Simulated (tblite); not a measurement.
# Si2H6S ((H3Si)2S) at GFN2-xTB

Wanted: a geometry optimisation of Si2H6S ((H3Si)2S). The job is set up through a Python script.

The results are computed with tblite 0.8.0.

17 further runs of the same task are left out: 17 set aside as unsound or not needed.

## 1. Starting point

Si2H6S: 9 atoms, total charge 0, spin state singlet. The shape is that of a GFN2-xTB optimisation. The run starts from this shape.

Bond lengths: Si1–S5 2.145 Å, S5–Si6 2.145 Å, Si1–H2 1.458 Å, Si1–H3 1.459 Å, Si1–H4 1.451 Å, Si6–H7 1.458 Å, Si6–H8 1.458 Å, Si6–H9 1.451 Å. Some angles: Si1–S5–Si6 104.1°, H2–Si1–S5 108.4°, H3–Si1–S5 108.4°, H4–Si1–S5 103.1°, S5–Si6–H7 108.4°, S5–Si6–H8 108.5°, S5–Si6–H9 103.2°, H2–Si1–H3 110.4°, H2–Si1–H4 113.0°, H3–Si1–H4 113.0°.

## 2. A geometry optimisation at GFN2-xTB

molecule.xyz reads:

```xyz
9

Si     1.037560    -1.284390     0.367290
H      1.554470    -0.484310     1.471350
H      1.734250    -0.952310    -0.870340
H      1.033510    -2.707570     0.651130
S     -1.044390    -0.830830     0.117120
Si    -1.068670     1.259660    -0.363340
H     -0.299990     1.459910    -1.586180
H     -0.465040     1.995550     0.741680
H     -2.481710     1.544290    -0.528710
```

xtb_job.py reads:

```python
"""GFN2-xTB geometry optimisation"""
import json
import numpy as np
from tblite.interface import Calculator
from tblite.interface import symbols_to_numbers
from scipy.optimize import minimize

symbols = list(map(str, np.loadtxt("molecule.xyz", skiprows=2, usecols=0, dtype=str, ndmin=1)))
numbers = np.array(symbols_to_numbers(symbols))
positions = np.loadtxt("molecule.xyz", skiprows=2, usecols=(1, 2, 3), ndmin=2) / 0.52917721

calculator = Calculator("GFN2-xTB", numbers, positions, charge=0, uhf=0)
calculator.set("verbosity", 0)
calculator.set("accuracy", 0.01)
last, frames, energies, grads = [None], [], [], []

def fun(x):
    calculator.update(x.reshape(-1, 3))
    last[0] = calculator.singlepoint(last[0])
    return float(last[0].get('energy')), last[0].get('gradient').ravel()

def show(x):
    e, g = fun(x)
    frames.append(x.reshape(-1, 3).tolist())
    energies.append(e)
    grads.append(g.reshape(-1, 3).tolist())
    print(f"{len(energies) - 1:4d} {e:16.9f} {np.abs(g).max():12.3e} {np.linalg.norm(g):12.3e}")

print("step      energy/Eh       max grad     grad norm")
show(positions.ravel())
opt = minimize(fun, positions.ravel(), jac=True, method="BFGS", callback=show, options={"gtol": 3e-05, "maxiter": 500})
print("converged:", opt.success, "-", opt.message)
fun(opt.x)
wfn = last[0]
final = opt.x.reshape(-1, 3)
print("final geometry (angstrom)")
for s, p in zip(symbols, final * 0.529177210903):
    print(f"{s:<2} {p[0]:12.6f} {p[1]:12.6f} {p[2]:12.6f}")
print(f"total energy: {wfn.get('energy'):.8f} Eh")
eps = np.atleast_2d(wfn.get("orbital-energies")) * 27.211386
occ = np.atleast_2d(wfn.get("orbital-occupations"))
filled = occ.sum(axis=0) if eps.shape[0] == 1 else occ[0]
homo = np.nonzero(filled > 0.5)[0].max()
print("  MO   occupation   energy/eV")
for i in range(max(0, homo - 4), min(eps.shape[1], homo + 5)):
    print(f"{i + 1:4d} {filled[i]:10.4f} {eps[0, i]:12.4f}")
mu = wfn.get("dipole") * 2.541746
print(f"|mu|: {np.linalg.norm(mu):.4f} D, components " + " ".join(f"{c:.4f}" for c in mu))
q = wfn.get("charges")
print("Charges:", " ".join(f"{s}{i + 1}={c:+.4f}" for i, (s, c) in enumerate(zip(symbols, q))))
out = {k: np.asarray(wfn.get(k)).tolist() for k in ("energy", "gradient", "charges", "dipole", "orbital-energies", "orbital-occupations")}
out.update(symbols=symbols, positions=(positions * 0.529177210903).tolist(), final=final.tolist(), frames=frames, step_energies=energies, grads=grads, success=bool(opt.success))
json.dump(out, open("results.json", "w"))
```

Launch:

```
$ python xtb_job.py
```

What it wrote:

```text
step      energy/Eh       max grad     grad norm
   0     -9.819498222    9.786e-05    2.461e-04
   1     -9.819498271    6.363e-05    1.540e-04
   2     -9.819498307    3.022e-05    6.785e-05
   3     -9.819498311    2.729e-05    6.478e-05
converged: True - Optimization terminated successfully.
final geometry (angstrom)
Si     1.037601    -1.284507     0.367176
H      1.554495    -0.484288     1.471323
H      1.734180    -0.952397    -0.870206
H      1.033541    -2.707430     0.651163
S     -1.044382    -0.830952     0.117089
Si    -1.068625     1.259820    -0.363248
H     -0.299972     1.459958    -1.586234
H     -0.465057     1.995492     0.741673
H     -2.481790     1.544305    -0.528734
total energy: -9.81949831 Eh
  MO   occupation   energy/eV
   6     2.0000     -12.2463
   7     2.0000     -12.1338
   8     2.0000     -11.4160
   9     2.0000     -10.9679
  10     2.0000     -10.1152
  11     0.0000      -5.7183
  12     0.0000      -5.5719
  13     0.0000      -5.3995
  14     0.0000      -5.3815
|mu|: 2.8693 D, components 2.2371 1.7799 -0.2455
Charges: Si1=+0.4853 H2=-0.0869 H3=-0.0878 H4=-0.0713 S5=-0.4785 Si6=+0.4853 H7=-0.0874 H8=-0.0873 H9=-0.0713
```

It took 0.92 s on 1 thread of Intel Xeon at 2.70GHz, shared host.

The path in brief:

```csv
step,energy from the first frame kept (eV),largest force (eV/Å)
0,0.0000,0.0065
1,0.0000,0.0039
2,0.0000,0.0016
3,0.0000,0.0015
```

## 3. What came out

Level: GFN2-xTB.

```
               quantity        value
total energy at the end  -9.81950 Eh
          dipole moment       2.87 D
            HOMO energy    -10.12 eV
            LUMO energy     -5.72 eV
          HOMO–LUMO gap      4.40 eV
```

**Reading.** At the final geometry: Bond lengths: Si1–S5 2.145 Å, S5–Si6 2.145 Å, Si1–H2 1.458 Å, Si1–H3 1.458 Å, Si1–H4 1.451 Å, Si6–H7 1.458 Å, Si6–H8 1.458 Å, Si6–H9 1.451 Å. Some angles: Si1–S5–Si6 104.1°, H2–Si1–S5 108.4°, H3–Si1–S5 108.5°, H4–Si1–S5 103.1°, S5–Si6–H7 108.4°, S5–Si6–H8 108.5°, S5–Si6–H9 103.2°, H2–Si1–H3 110.4°, H2–Si1–H4 113.0°, H3–Si1–H4 113.0°. The optimisation took 3 steps and changed the energy by -0.000 eV.
